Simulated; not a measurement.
The input, for the program:

```yaml
crystal:
  periodic: [false, false, false]
  atoms:
    - {symbol: B, position_ang: [0.000000, 0.000000, 0.000000]}
    - {symbol: B, position_ang: [0.000000, 0.000000, 1.561787]}
basis:
  gaussian: {orbitals: cc-pVDZ}
magnetization: {spin_polarized: false}
correlation: {method: ccsdtq, electrons: outside_noble_gas}
```

```sh
$ dft run in.yaml --threads 1 --pin off --events-out ev --progress --plain --max-ram 2393MiB
```

(1) Roughly how long does this take on 1 thread of Intel Xeon Platinum 8375C, shared host, and how much host memory?

```
488 factors; integrals over basis functions are off by at most 1.5e-7 eV
mean field evaluation 1: about -1333.9929 eV, gradient 6.0e0 eV
mean field evaluation 2: about -1333.9943 eV, gradient 6.0e0 eV
mean field evaluation 4: about -1334.2543 eV, gradient 5.4e-1 eV
mean field evaluation 8: about -1334.2571 eV, gradient 7.6e-7 eV
mean field evaluation 16: about -1334.5538 eV, gradient 9.3e-2 eV
mean field evaluation 32: about -1334.2571 eV, gradient 3.3e-5 eV
mean field evaluation 64: about -1334.4888 eV, gradient 7.9e-1 eV
mean field evaluation 96: about -1334.4479 eV, gradient 2.0e-4 eV
mean field evaluation 128: about -1334.2571 eV, gradient 1.2e-4 eV
mean field evaluation 160: about -1334.2571 eV, gradient 3.6e-2 eV
mean field -1334.55491985 eV, -49.0439887106 hartree, gradient 6.7e-7 eV, S^2 0.000000; 11 other end points of the search recorded, 0 dependent functions left out; unrestricted orbitals would lower it
...
cycle  19  -5.85619296 eV  change    4.6e-5 eV  update   1.4e-5
cycle  20  -5.85620282 eV  change   -9.9e-6 eV  update   9.9e-6
cycle  21  -5.85616537 eV  change    3.7e-5 eV  update   6.8e-6
cycle  22  -5.85617027 eV  change   -4.9e-6 eV  update   3.8e-6
cycle  23  -5.85617249 eV  change   -2.2e-6 eV  update   2.0e-6
cycle  24  -5.85617400 eV  change   -1.5e-6 eV  update   1.1e-6
cycle  25  -5.85617370 eV  change    3.0e-7 eV  update   6.6e-7
cycle  26  -5.85617330 eV  change    4.0e-7 eV  update   4.0e-7
cycle  27  -5.85617312 eV  change    1.8e-7 eV  update   2.1e-7
cycle  28  -5.85617311 eV  change    9.3e-9 eV  update   8.5e-8
WARN: these amplitudes may be one of several solutions (largest doubles amplitude 0.94, level shift 0.01 eV)
Total energy: -1340.11325077 eV, -49.2482536044 hartree
```

For the same geometry and basis full CI lies 8.7 meV lower.

Results:

(1) 32 s wall and 0.2 GiB.
